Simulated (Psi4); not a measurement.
# SiH4S (SMILES [H][Si]([H])([H])S): wB97M-V/def2-SVPD

Aim: the vertical singlet–triplet gap of SiH4S at wB97M-V/def2-SVPD, from 2 runs. 

Program for the calculation: Psi4 1.11.

1 further run of the same task is left out (set aside as unsound or not needed).

### Step 1. The molecule

SiH4S has 6 atoms, charge 0, and is taken as a singlet. SMILES: `[H][Si]([H])([H])S`. The shape is that of a GFN2-xTB optimisation.

Bond lengths: Si1–S2 2.147 Å, S2–H3 1.325 Å, Si1–H4 1.452 Å, Si1–H5 1.457 Å, Si1–H6 1.458 Å. Angles: Si1–S2–H3 97.0°, S2–Si1–H4 103.2°, S2–Si1–H5 107.7°, S2–Si1–H6 107.7°, H4–Si1–H5 113.2°, H4–Si1–H6 113.1°, H5–Si1–H6 111.3°.

### Step 2. A single-point energy at wB97M-V/def2-SVPD

input.inp

```
memory 1600 mb

molecule m {
  Si     0.201210    -0.014540    -0.544580
  S      0.253720     0.019820     1.601470
  H     -1.056810     0.059910     1.795240
  H      1.606010    -0.020690    -0.909950
  H     -0.503230     1.180600    -0.990160
  H     -0.500900    -1.225100    -0.952020
  symmetry c1
  no_reorient
  no_com
}

set globals {
  basis def2-SVPD
  puream true
  e_convergence 1e-09
  d_convergence 1e-08
  scf_type pk
  dft_radial_points 99
  dft_spherical_points 590
}

energy('wb97m-v')
```

On the command line:

```console
$ psi4 -i input.inp -o input.out -n 1
```

input.out (excerpt; [...] marks lines left out):

```text
[...]
  Running in c1 symmetry.
[...]
  Nuclear repulsion =   89.527504102436609
[...]
  Multiplicity = 1
[...]
  Nalpha       = 17
  Nbeta        = 17
[...]
    Number of basis functions: 83
[...]
   @RKS iter   1:  -689.79866023520071   -3.13103e-01   2.74398e-03 ADIIS/DIIS
[...]
   @RKS iter  10:  -689.83356880282111   -2.11458e-11   8.24428e-09 DIIS
[...]
    Orbital Energies [Eh]
    ---------------------
    Doubly Occupied:
       1A    -89.165214     2A    -66.424576     3A     -8.116543
       4A     -6.032011     5A     -6.029070     6A     -6.024299
       7A     -5.470758     8A     -3.789990     9A     -3.787484
      10A     -3.787251    11A     -0.854754    12A     -0.658618
      13A     -0.518941    14A     -0.470911    15A     -0.458847
      16A     -0.417419    17A     -0.352078
[...]
  @RKS Final Energy:  -689.83356880282111
   => Energetics <=
    Nuclear Repulsion Energy =             89.5275041024366089
    One-Electron Energy =               -1131.1735086935145773
    Two-Electron Energy =                 388.2383542640312726
    DFT Exchange-Correlation Energy =     -36.5663477740181051
    Empirical Dispersion Energy =           0.0000000000000000
    VV10 Nonlocal Energy =                  0.1404292982436788
    Total Energy =                       -689.8335688028212189
[...]
 Multipole Moments:
 ------------------------------------------------------------------------------------
     Multipole            Electronic (a.u.)      Nuclear  (a.u.)        Total (a.u.)
 ------------------------------------------------------------------------------------
 L = 1.  Multiply by 2.5417464519 to convert [e a0] to [Debye]
 Dipole X            :        -12.4279967           12.1349330           -0.2930637
 Dipole Y            :         -0.2026242            0.2046195            0.0019953
 Dipole Z            :        -32.4764297           32.0167038           -0.4597259
 Magnitude           :                                                    0.5451956
[...]
```

It took 56 s on 1 thread of Intel Xeon 6975P-C (Granite Rapids), shared host; peak memory 0.99 GiB.

### Step 3. The triplet

h4ssi.xyz

```xyz
6
H4SSi
Si     0.201210    -0.014540    -0.544580
S      0.253720     0.019820     1.601470
H     -1.056810     0.059910     1.795240
H      1.606010    -0.020690    -0.909950
H     -0.503230     1.180600    -0.990160
H     -0.500900    -1.225100    -0.952020
```

h4ssi.py

```python
import psi4

psi4.set_memory(1600000000)
psi4.set_num_threads(1)
psi4.core.set_output_file('run.log', False)

with open('h4ssi.xyz') as f:
    atoms = ''.join(f.readlines()[2:])
geom = psi4.geometry('0 3\n' + atoms + 'symmetry c1')

psi4.set_options({
    'basis': 'def2-SVPD',
    'reference': 'uks',
    'puream': True,
    'e_convergence': 1e-09,
    'd_convergence': 1e-08,
    'scf_type': 'pk',
    'dft_radial_points': 99,
    'dft_spherical_points': 590,
    'maxiter': 200,
})

e_tot, wfn = psi4.energy('WB97M-V', return_wfn=True)
print('E =', round(e_tot, 9))
```

On the command line:

```console
$ python h4ssi.py
```

run.log (excerpt; [...] marks lines left out):

```text
[...]
  Running in c1 symmetry.
[...]
  Nuclear repulsion =   89.527504102436609
[...]
  Multiplicity = 3
[...]
  Nalpha       = 18
  Nbeta        = 16
[...]
    Number of basis functions: 83
[...]
   @UKS iter   1:  -689.57546158439152   -8.99039e-02   2.35426e-03 ADIIS/DIIS
[...]
   @UKS iter  30:  -689.61763189685348   -1.05729e-11   7.04408e-09 DIIS
[...]
   @S^2 Observed:                2.003492337E+00
[...]
    Orbital Energies [Eh]
    ---------------------
    Alpha Occupied:
       1A    -89.263595     2A    -66.441562     3A     -8.214975
       4A     -6.136640     5A     -6.125736     6A     -6.122695
       7A     -5.488684     8A     -3.808456     9A     -3.805234
      10A     -3.804718    11A     -0.942239    12A     -0.687981
      13A     -0.580202    14A     -0.511908    15A     -0.491346
      16A     -0.468817    17A     -0.446748    18A     -0.143122
    Alpha Virtual:
      19A      0.036305    20A      0.063202    21A      0.070885
      22A      0.075298    23A      0.081484    24A      0.085248
      25A      0.086848    26A      0.127970    27A      0.147819
[...]
  @UKS Final Energy:  -689.61763189685348
   => Energetics <=
    Nuclear Repulsion Energy =             89.5275041024366089
    One-Electron Energy =               -1129.3025628496582158
    Two-Electron Energy =                 386.5291523074764086
    DFT Exchange-Correlation Energy =     -36.5115501420871169
    Empirical Dispersion Energy =           0.0000000000000000
    VV10 Nonlocal Energy =                  0.1398246849788209
    Total Energy =                       -689.6176318968535952
[...]
 Multipole Moments:
 ------------------------------------------------------------------------------------
     Multipole            Electronic (a.u.)      Nuclear  (a.u.)        Total (a.u.)
 ------------------------------------------------------------------------------------
 L = 1.  Multiply by 2.5417464519 to convert [e a0] to [Debye]
 Dipole X            :          1.6334710           -1.2039031            0.4295678
 Dipole Y            :         -0.0017254           -0.0178975           -0.0196229
 Dipole Z            :          2.6088454           -3.0322731           -0.4234277
 Magnitude           :                                                    0.6034937
[...]
```

The script printed:

```text
E = -689.617631897
```

It took 3 min on 1 thread of Intel Xeon 6975P-C (Granite Rapids), shared host; peak memory 0.99 GiB.

### Step 4. Results

At wB97M-V/def2-SVPD:

| quantity | value |
| --- | --- |
| singlet: total energy | -689.83357 Eh |
| singlet: dipole moment | 1.39 D |
| singlet: HOMO energy | -9.58 eV |
| singlet: LUMO energy | 1.19 eV |
| singlet: HOMO–LUMO gap | 10.77 eV |
| triplet: total energy | -689.61763 Eh |
| triplet: dipole moment | 1.53 D |
| triplet: HOMO energy (highest over α and β) | -3.89 eV |
| triplet: ⟨S²⟩ | 2.003 |
| vertical energy of the triplet above the singlet | 5.876 eV |

In words: At this shape the triplet lies 5.88 eV (136 kcal/mol) above the singlet.
